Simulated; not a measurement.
**Cerium, fcc under r²SCAN: convergence with the plane-wave cutoff**

A convergence test of the plane-wave cutoff. The geometry was relaxed under r²SCAN beforehand and stays fixed; 9 values are run, from 150 to 800 eV. Wanted are the values from which on the energy stays within 10 and 1 meV/atom, and the pressure within 0.5 GPa, of the last run. Within the series other settings stay, but some runs also write fields, which adds to their time. Spin polarisation is left out.

Method: DFT r²SCAN, plane waves with PAW, scalar-relativistic.

**1. The structure to begin with**

Symmetry: Fm-3m, No. 225, cubic system. Conventional cell: a = 4.678 Å, b = 4.678 Å, c = 4.678 Å, α = 90.00°, β = 90.00°, γ = 90.00°. Ce (site symmetry m-3m) has 12 Ce at 3.31 Å as nearest neighbours.

Coordinates:

```
CELL_PARAMETERS angstrom
0.00000 2.33904 2.33904
2.33904 0.00000 2.33904
2.33904 2.33904 0.00000
ATOMIC_POSITIONS crystal
Ce 0.00000 0.00000 0.00000
```

**2. A run at the usual settings, for scale**

input.yaml

```yaml
crystal:
  lattice:
    - [0.0, 2.3390384114, 2.3390384114]
    - [2.3390384114, 0.0, 2.3390384114]
    - [2.3390384114, 2.3390384114, 0.0]
  atoms:
    - { symbol: Ce, position: [0.0, 0.0, 0.0] }
hamiltonian:
  xc: r2scan
  pseudopotentials:
    kind: paw
    paw:
      Ce: "pseudopotentials/Ce.paw"
basis:
  ecutwfc: 500
  fft_grid_basis: typed
kpoints:
  mp_grid: { grid: [15, 15, 15], shift: [0, 0, 0] }
magnetization:
  spin_polarized: false
scf:
  occupations: { method: fermi_dirac, width: 0.1 }
  lower_state_search: "off"
output:
  stress: true
  write_density: true
  write_potential: true
  elf: true
  volumetric_format: npy
```

The run is started by

```sh
$ dft run input.yaml --threads 2 --pin off --max-ram 5120MiB --backend cpu --events-out ev --progress --plain --runs-dir out
```

Log, cut to the lines that bear on the results:

```text
Warning: RAYON_NUM_THREADS=2 ignored (pool sized by the plan → 2); use --threads N
band count auto-derived: 16, from the close of a first SCF at 10 (N_el = 12.0; filled up to band 6; 10 by the electrons, moments and atoms)
[...]
Pseudopotentials: kind: paw
Pseudopotential: Ce, paw, valence charge 12, recommended cutoff 500 eV (meta_gga), <dir>
Functional definition: r2SCAN
[...]
Crystal: 1 atoms, lattice volume = 25.594 Å³
Basis set: ecut = 500 eV, 645 PW (Γ), exchange–correlation on 100×100×100 points (64 copies of the dense FFT grid, shifted against one another)
Bands: 10, of which v1, the nominal top of the filled ones, is band 6 counted from 1 (5 counted from 0)
Symmetry: 48 space group operations
Space group: Fm-3m (ITA 225), of the structure as read, at distance tolerance 2.9e-5 Å
k-points: 120 of 3375
[...]
SCF iter   1: F=-6583.986715 eV  HF=-6593.617853 eV  |F-HF|=9.63e0  |Δ(HF+E_count)|=         —  Δρ=2.68e-1  dr2=1.19e1  dr2_τ=9.32e-2  ethr=3.10e-3  ⟨swp⟩=4.4  Hψ=6785  notcnv=0
[...]
SCF 1, on 10 bands, converged in 11 iterations: F = -6589.729750 eV; the run's SCF on all bands comes behind
The result of the SCF on 10 bands, without forces or a stress, told ahead of the SCF on all bands, whose result is the run's:
SCF converged after 11 iterations
Free energy (F): -6589.729750 eV
[...]
E sigma→0 (E₀):  -6589.697486 eV
Entropy (-TS):   -0.064527 eV (-64.527 meV/atom)
Fermi energy:    17.163043 eV
[...]
--- Band table (eV; the first three rows and the last of 120) ---
  k-point 0: bands = ["-19.0069", "0.4364", "0.4364", "0.4364", "14.3420", "16.8283", "17.6086", "17.6086", "17.6086", "18.5770"]
[...]
SCF iter   3: F=-6589.729766 eV  HF=-6589.729766 eV  |F-HF|=5.46e-11  |Δ(HF+E_count)|=   1.68e-8  Δρ=9.24e-7  dr2=1.12e-10  dr2_τ=8.26e-12  ethr=2.41e-10  ⟨swp⟩=5.7  Hψ=8991  notcnv=0
[...]
SCF converged after 14 iterations (11 of them on 10 bands)
Free energy (F): -6589.729766 eV
[...]
E sigma→0 (E₀):  -6589.697422 eV
Entropy (-TS):   -0.064689 eV (-64.689 meV/atom)
Fermi energy:    17.163021 eV
[...]
--- Stress (GPa, compression-positive) ---
       -0.127534      -0.000000       0.000000
        0.000000      -0.127534      -0.000000
        0.000000       0.000000      -0.127534
  P = ⅓ Tr σ = -0.1275 GPa (-1.275 kbar)
--- Band table (eV; the first three rows and the last of 120) ---
[...]
```

Wall time 5 s (2 threads of AMD EPYC 7R43 (Zen 3), shared host); peak memory 0.45 GiB.

**3. Cutoff 150 eV**

The run at 150 eV.

Edit input.yaml of step 2 so:

```diff
@@ -14,6 +14,6 @@
 basis:
-  ecutwfc: 500
+  ecutwfc: 150
   fft_grid_basis: typed
 kpoints:
-  mp_grid: { grid: [15, 15, 15], shift: [0, 0, 0] }
+  mp_grid: { grid: [12, 12, 12], shift: [0, 0, 0] }
 magnetization:
```

The run is started by

```sh
$ dft run input.yaml --threads 2 --pin off --max-ram 5120MiB --backend cpu --events-out ev --progress --plain --runs-dir out
```

Log, cut to the lines that bear on the results:

```text
Warning: basis.ecutwfc = 150 eV is below the records' recommended 500 eV, and the density's cutoff is lower with it unless basis.ecutrho_ratio is high enough to keep the records' density cutoff: compare with a run at a higher cutoff
Warning: RAYON_NUM_THREADS=2 ignored (pool sized by the plan → 2); use --threads N
band count auto-derived: 16, from the close of a first SCF at 10 (N_el = 12.0; filled up to band 6; 10 by the electrons, moments and atoms)
[...]
[... 3 set-up lines as earlier in the session ...]
[...]
Crystal: 1 atoms, lattice volume = 25.594 Å³
Basis set: ecut = 150 eV, 113 PW (Γ), exchange–correlation on 60×60×60 points (64 copies of the dense FFT grid, shifted against one another)
Bands: 10, of which v1, the nominal top of the filled ones, is band 6 counted from 1 (5 counted from 0)
[... 2 set-up lines as earlier in the session ...]
[...]
The result of the SCF on 10 bands, without forces or a stress, told ahead of the SCF on all bands, whose result is the run's:
SCF converged after 11 iterations
Free energy (F): -6578.224746 eV
[...]
E sigma→0 (E₀):  -6578.180297 eV
Entropy (-TS):   -0.088898 eV (-88.898 meV/atom)
Fermi energy:    17.401327 eV
[...]
--- Band table (eV; the first three rows and the last of 72) ---
  k-point 0: bands = ["-19.5671", "1.2118", "1.2118", "1.2118", "14.5329", "17.6922", "17.6922", "17.6922", "18.0758", "18.1609"]
[...]
SCF iter   2: F=-6578.224748 eV  HF=-6578.224748 eV  |F-HF|=6.69e-9  |Δ(HF+E_count)|=   2.97e-9  Δρ=5.92e-6  dr2=9.01e-9  dr2_τ=5.57e-11  ethr=4.77e-11  ⟨swp⟩=6.7  Hψ=4478  notcnv=0
[...]
SCF converged after 13 iterations (11 of them on 10 bands)
Free energy (F): -6578.224748 eV
[...]
E sigma→0 (E₀):  -6578.180287 eV
Entropy (-TS):   -0.088922 eV (-88.922 meV/atom)
Fermi energy:    17.401238 eV
[...]
--- Stress (GPa, compression-positive) ---
       35.108649      -0.000000       0.000000
        0.000000      35.108649       0.000000
        0.000000      -0.000000      35.108649
  P = ⅓ Tr σ = 35.1086 GPa (351.086 kbar)
--- Band table (eV; the first three rows and the last of 72) ---
[...]
```

Wall time 1.2 s (2 threads of AMD EPYC 7R43 (Zen 3), shared host); peak memory 0.28 GiB.

**4. Cutoff 200 eV**

The run at 200 eV.

Edit input.yaml of step 3 so:

```diff
@@ -14,3 +14,3 @@
 basis:
-  ecutwfc: 150
+  ecutwfc: 200
   fft_grid_basis: typed
@@ -25,5 +25 @@
   stress: true
-  write_density: true
-  write_potential: true
-  elf: true
-  volumetric_format: npy
```

The run is started by

```sh
$ dft run input.yaml --threads 2 --pin off --max-ram 5120MiB --backend cpu --events-out ev --progress --plain --runs-dir out
```

Log, cut to the lines that bear on the results:

```text
Warning: basis.ecutwfc = 200 eV is below the records' recommended 500 eV, and the density's cutoff is lower with it unless basis.ecutrho_ratio is high enough to keep the records' density cutoff: compare with a run at a higher cutoff
Warning: RAYON_NUM_THREADS=2 ignored (pool sized by the plan → 2); use --threads N
band count auto-derived: 16, from the close of a first SCF at 10 (N_el = 12.0; filled up to band 6; 10 by the electrons, moments and atoms)
[...]
[... 3 set-up lines as earlier in the session ...]
[...]
Crystal: 1 atoms, lattice volume = 25.594 Å³
Basis set: ecut = 200 eV, 169 PW (Γ), exchange–correlation on 64×64×64 points (64 copies of the dense FFT grid, shifted against one another)
Bands: 10, of which v1, the nominal top of the filled ones, is band 6 counted from 1 (5 counted from 0)
[... 2 set-up lines as earlier in the session ...]
[...]
The result of the SCF on 10 bands, without forces or a stress, told ahead of the SCF on all bands, whose result is the run's:
SCF converged after 12 iterations
Free energy (F): -6587.559758 eV
[...]
E sigma→0 (E₀):  -6587.525063 eV
Entropy (-TS):   -0.069390 eV (-69.390 meV/atom)
Fermi energy:    17.153071 eV
[...]
--- Band table (eV; the first three rows and the last of 72) ---
  k-point 0: bands = ["-19.0195", "0.6979", "0.6979", "0.6979", "14.4695", "16.5393", "17.3500", "17.3500", "17.3500", "18.9203"]
[...]
SCF iter   2: F=-6587.559762 eV  HF=-6587.559762 eV  |F-HF|=6.00e-11  |Δ(HF+E_count)|=  8.98e-10  Δρ=6.37e-7  dr2=9.51e-11  dr2_τ=1.53e-12  ethr=1.00e-12  ⟨swp⟩=4.7  Hψ=3418  notcnv=0
[...]
SCF converged after 14 iterations (12 of them on 10 bands)
Free energy (F): -6587.559762 eV
[...]
E sigma→0 (E₀):  -6587.525047 eV
Entropy (-TS):   -0.069429 eV (-69.429 meV/atom)
Fermi energy:    17.153061 eV
[...]
--- Stress (GPa, compression-positive) ---
       -7.152064       0.000000       0.000000
        0.000000      -7.152064      -0.000000
        0.000000       0.000000      -7.152064
  P = ⅓ Tr σ = -7.1521 GPa (-71.521 kbar)
--- Band table (eV; the first three rows and the last of 72) ---
[...]
```

It took 1.5 s on 2 threads of AMD EPYC 7R43 (Zen 3), shared host; peak memory 0.31 GiB.

**5. Cutoff 250 eV**

The run at 250 eV.

Edit input.yaml of step 4 so:

```diff
@@ -14,3 +14,3 @@
 basis:
-  ecutwfc: 200
+  ecutwfc: 250
   fft_grid_basis: typed
@@ -25 +25,5 @@
   stress: true
+  write_density: true
+  write_potential: true
+  elf: true
+  volumetric_format: npy
```

The run is started by

```sh
$ dft run input.yaml --threads 2 --pin off --max-ram 5120MiB --backend cpu --events-out ev --progress --plain --runs-dir out
```

Log, cut to the lines that bear on the results:

```text
Warning: basis.ecutwfc = 250 eV is below the records' recommended 500 eV, and the density's cutoff is lower with it unless basis.ecutrho_ratio is high enough to keep the records' density cutoff: compare with a run at a higher cutoff
Warning: RAYON_NUM_THREADS=2 ignored (pool sized by the plan → 2); use --threads N
band count auto-derived: 16, from the close of a first SCF at 10 (N_el = 12.0; filled up to band 6; 10 by the electrons, moments and atoms)
[...]
[... 3 set-up lines as earlier in the session ...]
[...]
Crystal: 1 atoms, lattice volume = 25.594 Å³
Basis set: ecut = 250 eV, 259 PW (Γ), exchange–correlation on 72×72×72 points (64 copies of the dense FFT grid, shifted against one another)
Bands: 10, of which v1, the nominal top of the filled ones, is band 6 counted from 1 (5 counted from 0)
[... 2 set-up lines as earlier in the session ...]
[...]
The result of the SCF on 10 bands, without forces or a stress, told ahead of the SCF on all bands, whose result is the run's:
SCF converged after 11 iterations
Free energy (F): -6589.395352 eV
[...]
E sigma→0 (E₀):  -6589.363543 eV
Entropy (-TS):   -0.063618 eV (-63.618 meV/atom)
Fermi energy:    17.166128 eV
[...]
--- Band table (eV; the first three rows and the last of 72) ---
  k-point 0: bands = ["-19.0060", "0.4985", "0.4985", "0.4985", "14.3754", "16.7448", "17.5563", "17.5563", "17.5563", "18.5044"]
[...]
SCF iter   2: F=-6589.395366 eV  HF=-6589.395366 eV  |F-HF|=4.89e-8  |Δ(HF+E_count)|=   5.01e-9  Δρ=1.73e-5  dr2=6.17e-8  dr2_τ=2.55e-10  ethr=1.20e-10  ⟨swp⟩=9.4  Hψ=5979  notcnv=0
[...]
SCF converged after 13 iterations (11 of them on 10 bands)
Free energy (F): -6589.395366 eV
[...]
E sigma→0 (E₀):  -6589.363487 eV
Entropy (-TS):   -0.063759 eV (-63.759 meV/atom)
Fermi energy:    17.166221 eV
[...]
--- Stress (GPa, compression-positive) ---
        0.011602      -0.000000      -0.000000
       -0.000000       0.011602       0.000000
        0.000000       0.000000       0.011602
  P = ⅓ Tr σ = 0.0116 GPa (0.116 kbar)
--- Band table (eV; the first three rows and the last of 72) ---
[...]
```

Run time: 1.7 s. Hardware: 2 threads of AMD EPYC 7R43 (Zen 3), shared host; peak memory 0.33 GiB.

**6. Cutoff 300 eV**

The run at 300 eV.

Edit input.yaml of step 5 so:

```diff
@@ -14,3 +14,3 @@
 basis:
-  ecutwfc: 250
+  ecutwfc: 300
   fft_grid_basis: typed
@@ -25,5 +25 @@
   stress: true
-  write_density: true
-  write_potential: true
-  elf: true
-  volumetric_format: npy
```

The run is started by

```sh
$ dft run input.yaml --threads 2 --pin off --max-ram 5120MiB --backend cpu --events-out ev --progress --plain --runs-dir out
```

Log, cut to the lines that bear on the results:

```text
Warning: basis.ecutwfc = 300 eV is below the records' recommended 500 eV, and the density's cutoff is lower with it unless basis.ecutrho_ratio is high enough to keep the records' density cutoff: compare with a run at a higher cutoff
Warning: RAYON_NUM_THREADS=2 ignored (pool sized by the plan → 2); use --threads N
band count auto-derived: 16, from the close of a first SCF at 10 (N_el = 12.0; filled up to band 6; 10 by the electrons, moments and atoms)
[...]
[... 3 set-up lines as earlier in the session ...]
[...]
Crystal: 1 atoms, lattice volume = 25.594 Å³
Basis set: ecut = 300 eV, 307 PW (Γ), exchange–correlation on 80×80×80 points (64 copies of the dense FFT grid, shifted against one another)
Bands: 10, of which v1, the nominal top of the filled ones, is band 6 counted from 1 (5 counted from 0)
[... 2 set-up lines as earlier in the session ...]
[...]
The result of the SCF on 10 bands, without forces or a stress, told ahead of the SCF on all bands, whose result is the run's:
SCF converged after 12 iterations
Free energy (F): -6589.693155 eV
[...]
E sigma→0 (E₀):  -6589.660763 eV
Entropy (-TS):   -0.064784 eV (-64.784 meV/atom)
Fermi energy:    17.176311 eV
[...]
--- Band table (eV; the first three rows and the last of 72) ---
  k-point 0: bands = ["-19.0019", "0.4422", "0.4422", "0.4422", "14.3557", "16.8269", "17.6141", "17.6141", "17.6141", "18.5905"]
[...]
SCF iter   2: F=-6589.693171 eV  HF=-6589.693171 eV  |F-HF|=3.67e-8  |Δ(HF+E_count)|=   5.62e-9  Δρ=1.37e-5  dr2=4.23e-8  dr2_τ=2.83e-10  ethr=8.14e-11  ⟨swp⟩=6.3  Hψ=4257  notcnv=0
[...]
SCF converged after 14 iterations (12 of them on 10 bands)
Free energy (F): -6589.693171 eV
[...]
E sigma→0 (E₀):  -6589.660700 eV
Entropy (-TS):   -0.064943 eV (-64.943 meV/atom)
Fermi energy:    17.176361 eV
[...]
--- Stress (GPa, compression-positive) ---
       -0.102582       0.000000      -0.000000
        0.000000      -0.102582       0.000000
        0.000000      -0.000000      -0.102582
  P = ⅓ Tr σ = -0.1026 GPa (-1.026 kbar)
--- Band table (eV; the first three rows and the last of 72) ---
[...]
```

Wall time 2 s (2 threads of AMD EPYC 7R43 (Zen 3), shared host); peak memory 0.34 GiB.

[end of part 1 of 2]
